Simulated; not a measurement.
Structure relaxation of TaCd

All numbers below come from an electronic-structure code, DFT PBE, scalar-relativistic, plane waves, PAW. Cutoff 420 eV, Γ-centred k mesh, Gaussian smearing, no spin polarisation in the final step.

TaCd was placed on the AuCd (B19) structure type (Pmma, No. 51), with Ta in place of Cd, Cd in place of Au, at a guessed volume.

```xyz
4
Lattice="4.9379 0.0000 0.0000 0.0000 3.2678 0.0000 0.0000 0.0000 5.0417" Properties=species:S:1:pos:R:3 pbc="T T T"
Ta    3.7035    0.0000    3.4636
Ta    1.2345    0.0000    1.5780
Cd    3.7035    1.6339    0.9478
Cd    1.2345    1.6339    4.0938
```

Cell and atoms relax at zero pressure; the relaxation can't lower the symmetry of the start. After a coarse first stage the cell is made exact in the group found at 0.06 Å.

Energies over the elements count from the elements' standard structures at the same level, with no empirical corrections.

**Question.** What does it relax into?

**Answer.** It keeps Pmma (No. 51). The result has the AuCd (B19) structure. Conventional cell: a = 4.900 Å, b = 2.900 Å, c = 5.453 Å. Around Ta lie 4 Ta at 2.79–2.90 Å and 8 Cd at 3.01–3.16 Å; around Cd lie 4 Cd at 2.88–2.90 Å and 8 Ta at 3.01–3.16 Å.

```
Ta Cd
1.0
     4.90032    0.00000    0.00000
     0.00000    2.90026    0.00000
     0.00000    0.00000    5.45327
Ta Cd
2 2
Direct
  0.75000 0.00000 0.62282
  0.25000 0.00000 0.37718
  0.75000 0.50000 0.13839
  0.25000 0.50000 0.86161
```

**Question.** What are its volume, energy, density and gap?

**Answer.** The volume per atom is 19.38 Å³. The density is 12.57 g/cm³ and the energy over the elements is 0.34 eV/atom. The gap on the 10×16×8 mesh is 0 eV (a metal).

The final run used a 10×16×8 mesh on its 4-atom cell and 0.10 eV smearing. The k mesh leaves about 4 meV/atom of noise in metals. Spin–orbit coupling is left out. Symmetry constrained the relaxation, so the result can be a saddle point.

Cost: 3 runs of about 2.7 core-minutes in all, on AMD EPYC 7B13 (Zen 3) (shared hosts).